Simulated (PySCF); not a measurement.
Isomers of C5H7O (doublet state), one GFN2-xTB conformer each. Single-point energies are computed at B3LYP/pcH-1 (PySCF, gas phase, no added dispersion term), electronic only. GFN2-xTB treats the open shell by occupation alone, and not every SCF solution was tested for stability.

Problem. Rank them by B3LYP/pcH-1 energy, lowest first (kJ/mol).
A. `[CH2:1]=[C:2][O:3][CH2:4][CH:5]=[CH2:6]` (doublet state) with C1–C2–O3–C4 25°, C2–O3–C4–C5 -177°, O3–C4–C5–C6 -116°
B. `[OH:1][CH2:2][CH:3][C:4]1=[CH:5][CH2:6]1` (doublet state) with H–O1–C2–C3 38°, O1–C2–C3–C4 -6°, C2–C3–C4–C5 1°
C. `[CH]1CC2(CC2)O1` [radical]
D. `[CH2:1]=[C:2][CH2:3][O:4][CH:5]=[CH2:6]` (doublet state) with C1–C2–C3–O4 0°, C2–C3–O4–C5 180°, C3–O4–C5–C6 0°
E. `[CH3:1][O:2][CH2:3][C:4]1[CH:5]=[CH:6]1` (doublet state) with C1–O2–C3–C4 -76°, O2–C3–C4–C5 -28°
F. `[O:1]=[C:2][CH:3]1[CH2:4][CH2:5][CH2:6]1` (doublet state) with O1–C2–C3–C4 11°, C2–C3–C4–C5 129°, C3–C4–C5–C6 -10°, C4–C5–C6–C3 10°, C2–C3–C6–C5 -132°
G. `[OH:1][CH:2][CH2:3][C:4]1=[CH:5][CH2:6]1` (doublet state) with H–O1–C2–C3 -19°, O1–C2–C3–C4 -75°, C2–C3–C4–C5 -87°

Solution. F (0.0), C (133.4), D (135.4), B (136.7), A (141.9), G (192.2), E (253.3).

As drawn, the lowest has a four-membered ring, which the highest lacks; the highest has a three-membered ring, which the lowest lacks. Neighbours under 21 kJ/mol apart ([CH]1CC2(CC2)O1 and C=[C]COC=C; C=[C]COC=C and OC[CH]C1=CC1; OC[CH]C1=CC1 and C=[C]OCC=C) can change places with a better method, another conformer or zero-point energy. GFN2-xTB itself gives, in the same order: 0.0, 51.4, 156.9, 122.3, 151.4, 185.9, 239.7. Both levels put the same isomer lowest; measured from each level's own lowest isomer, the values differ by up to 82.0 kJ/mol ([CH]1CC2(CC2)O1: 51.4 against 133.4).

Time and hardware: 7 timed runs behind this (inputs of 13 atoms) took 32 to 79 s of wall time each (median 37 s), on one thread of various AMD EPYC and Arm Neoverse processors (where recorded). Some hosts were shared with other jobs, which can slow a run.
